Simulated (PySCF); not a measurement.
Gas-phase reaction: 2 CHF + 3 C2H4 ⇌ 2 HF + 2 C4H6 (cyclic)

Computed with PySCF (xtb for GFN2) and rigid-rotor harmonic-oscillator thermochemistry at 1 bar. † marks an energy on the PBE0/def2-TZVP geometry and frequencies; other levels use their own. CCSD(T) freezes the core. 6-31G* has spherical d functions here. All species are closed-shell singlets. B3LYP is the form with VWN-RPA correlation. CHF: computed as isolated molecules; such fragments, hydroxides, amides, oligomers or adducts are transient or little studied in the gas. CCSD(T) isn't extrapolated to the basis-set limit; its ΔH°(298 K) is -640.8 kJ in def2-SVP and -656.5 kJ in def2-TZVPP. The harmonic model lacks anharmonicity and excited electronic states, which grow with temperature; levels with a mode under 35 cm⁻¹ are left out.

ΔH° and ΔS° at 298 K: B3LYP/6-31G* -564 kJ, -233 J/K; BLYP/def2-TZVP† -556 kJ, -232 J/K; CCSD(T)/def2-SVP† -641 kJ, -232 J/K; GFN2-xTB -752 kJ, -232 J/K; HF/6-31G* -497 kJ, -234 J/K; PBE/def2-SVP -680 kJ, -232 J/K.

Question: With the heat capacities included, give log10 K (1 bar) at 600, 1400, 1800, 2000, 2500 K from B3LYP/6-31G*, BLYP/def2-TZVP†, CCSD(T)/def2-SVP†, GFN2-xTB, HF/6-31G*, PBE/def2-SVP.

Answer: 
```json
[
 {"T (K)": "600", "B3LYP/6-31G*": "36.9", "BLYP/def2-TZVP†": "36.3", "CCSD(T)/def2-SVP†": "43.6", "GFN2-xTB": "53.4", "HF/6-31G*": "31.0", "PBE/def2-SVP": "47.0"},
 {"T (K)": "1400", "B3LYP/6-31G*": "9.2", "BLYP/def2-TZVP†": "9.0", "CCSD(T)/def2-SVP†": "12.1", "GFN2-xTB": "16.2", "HF/6-31G*": "6.5", "PBE/def2-SVP": "13.6"},
 {"T (K)": "1800", "B3LYP/6-31G*": "4.7", "BLYP/def2-TZVP†": "4.5", "CCSD(T)/def2-SVP†": "7.0", "GFN2-xTB": "10.2", "HF/6-31G*": "2.6", "PBE/def2-SVP": "8.1"},
 {"T (K)": "2000", "B3LYP/6-31G*": "3.2", "BLYP/def2-TZVP†": "3.0", "CCSD(T)/def2-SVP†": "5.2", "GFN2-xTB": "8.1", "HF/6-31G*": "1.2", "PBE/def2-SVP": "6.2"},
 {"T (K)": "2500", "B3LYP/6-31G*": "0.4", "BLYP/def2-TZVP†": "0.3", "CCSD(T)/def2-SVP†": "2.0", "GFN2-xTB": "4.3", "HF/6-31G*": "-1.2", "PBE/def2-SVP": "2.9"}
]
```
